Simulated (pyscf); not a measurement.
Thermochemistry of product channels of Cl–Hf(Cl)(Cl)–Cl + H• on the doublet surface, in eV, from ωB97M-D3(BJ)/def2-TZVP energies (ideal gas, 1 atm, RRHO with modes under 100 cm⁻¹ raised to 100, one conformer, R ln 2 for rigid chiral ones). PySCF, gas phase, ωB97X-D3(BJ)/def2-SVP geometries.

```
products                           ΔE  ΔH(298 K)  ΔG(298 K)  ΔG(1200 K)
------------------------------  -----  ---------  ---------  ----------
HCl + Cl–Hf–Cl [singlet] + Cl•    [?]      +5.77      +5.28       +3.94
HCl + [Cl–Hf(Cl)–Cl]•           +0.55      +0.68      +0.54         [?]
```

Question: Fill in the missing entries.

Answer: 
- HCl + Cl–Hf–Cl [singlet] + Cl•, ΔE: +5.66
- HCl + [Cl–Hf(Cl)–Cl]•, ΔG(1200 K): +0.23

These are energies of the channels, which say nothing of barriers. A restricted singlet here is unstable towards spin polarisation, as is usual where a triplet lies low; its energy is less safe. Left out: orbital degeneracy and the spin-orbit lowering of Cl. Open-shell species with a d-block atom are single-reference here; other states, and whether the spin sits on metal or ligand, were not checked. Elements past Kr carry the def2 core potentials, without spin-orbit coupling.
